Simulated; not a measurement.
in.yaml

```yaml
crystal:
  periodic: [false, false, false]
  atoms:
    - {symbol: Li, position_ang: [0.000000, 0.000000, 0.000000]}
    - {symbol: Be, position_ang: [0.000000, 0.000000, 7.007000]}
basis:
  gaussian: {orbitals: cc-pVQZ, occupation: {up: {"A1": 3}, down: {"A1": 3}}}
total_charge: 1
correlation: {method: fci, electrons: outside_noble_gas}
```

```sh
$ dft run in.yaml --threads 1 --pin off --events-out ev --progress --plain --max-ram 2393MiB
```

Log:

```
1109 factors; integrals over basis functions are off by at most 1.5e-7 eV
mean field evaluation 1: about -593.4175 eV, gradient 2.5e0 eV
mean field evaluation 2: about -593.4844 eV, gradient 4.2e-2 eV
mean field evaluation 4: about -593.4842 eV, gradient 3.4e-5 eV
mean field evaluation 8: about -593.4842 eV, gradient 2.5e-7 eV
mean field -593.48419308 eV, -21.8101418176 hartree, gradient 3.2e-7 eV, S^2 0.000000; 0 other end points of the search recorded, 0 dependent functions left out; unrestricted orbitals would lower it
2 core orbitals not correlated: weight in the atoms' cores, before any rotation towards them, 1.000 or more for the frozen orbitals, at most 0.000 for the correlated occupied ones
reference -593.48419308 eV, -21.8101418176 hartree; 1, 1 occupied and 107, 107 virtual orbitals, 1109 factors
Error: with vectors over 3312 determinants and the model space of their search the run needs 2.41 GiB of the host's memory, and 2.33 GiB are given
refused for memory
```

The run gave no result to rely on (out of memory).

Ran on 1 thread of Arm Neoverse N1, shared host: 8 s wall, 0.52 GiB peak host memory.
